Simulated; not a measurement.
Basis-set extrapolation for C4H7NS (`CC1(S)CC=N1`) (PBE0-D4/def2-TZVP geometry, frozen core, the Gaussian-basis code of the program). Multiplicity 1, RHF reference.

|  | def2-TZVPP | def2-QZVPP |
| --- | --- | --- |
| HF | -607.558193 | -607.578904 |
| MP2 correlation | -1.041661 | -1.112598 |
| CCSD(T) correlation | -1.139323 | not run |

Energies in hartree. Use E(X) = E(∞) + A·exp(−7.88·√X) for Hartree–Fock and E(X) = E(∞) + B·X^(−2.97) for correlation, with X = 3 and 4, and add CCSD(T) minus MP2 of the smaller set to the MP2 limit.

Question: What is the CCSD(T) energy at the basis-set limit?

Answer: HF limit: -607.578904 + (-0.020711) × 0.13774 = -607.58176. MP2 limit: -1.112598 + (-0.070937) × 0.74074 = -1.16514. Higher-order term: -1.139323 − (-1.041661) = -0.09766. Total: -608.84456 hartree, 386.1 kJ/mol below CCSD(T)/def2-TZVPP.

Wall times of runs on this molecule (13 atoms): PBE0-D4/def2-TZVPP single point, 2.2 s; CCSD(T)/def2-TZVPP single point, 2.5 min. They ran on 4 threads of Intel Xeon 6975P-C. The hosts were shared, so the times are rough. The program was a development build.
